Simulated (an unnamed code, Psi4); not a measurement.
Molecule: C4H9 (charge 0, doublet). SMILES: C[CH]CC
Coordinates optimised at B3LYP-D3(BJ)/def2-TZVP (unnamed code):
```
C
H 1 1.0983
H 1 1.1036 2 104.47
C 1 1.4869 2 109.43 3 -117.45
H 4 1.0840 1 118.54 2 -144.76
C 4 1.4850 5 119.18 1 167.82
H 6 1.0908 4 112.09 5 22.80
H 6 1.0959 7 108.13 4 -123.29
H 6 1.1017 7 107.04 8 -113.69
C 1 1.5275 2 109.85 3 116.78
H 10 1.0912 1 111.37 2 -57.60
H 10 1.0918 11 108.04 1 -122.01
H 10 1.0923 11 107.81 12 -116.15
```
Charge 0, spin multiplicity 2.

Wanted: atomisation energy, in kcal/mol. Set-up: atomisation electronic, to ground-state atoms; UHF or UKS for open shells; spin-orbit terms left out; non-relativistic; six Cartesian d functions in 6-31G* and its kin unless marked 5d; no dispersion term unless named. First-principles rows: single points at B3LYP-D3(BJ) geometries (unnamed code).

| species | coefficient | E at wB97X-D/6-31G* (Psi4), Eh | E at wB97M-V/def2-TZVPD (unnamed code), Eh |
|---|---|---|---|
| C[CH]CC | -1 | -157.73825 | -157.73853 |
| C atom | +4 | -37.83024 | -37.84643 |
| H atom | +9 | -0.50061 | -0.49411 |

 1 Eh = 627.5095 kcal/mol.

Question: Work the quantity out at each level.

Answer: 
- wB97X-D/6-31G*: the sum of coefficient times E is 1.91180 Eh, or 1199.67 kcal/mol. Result: 1199.7 kcal/mol.
- wB97M-V/def2-TZVPD: the sum of coefficient times E is 1.90582 Eh, or 1195.92 kcal/mol. Result: 1195.9 kcal/mol.
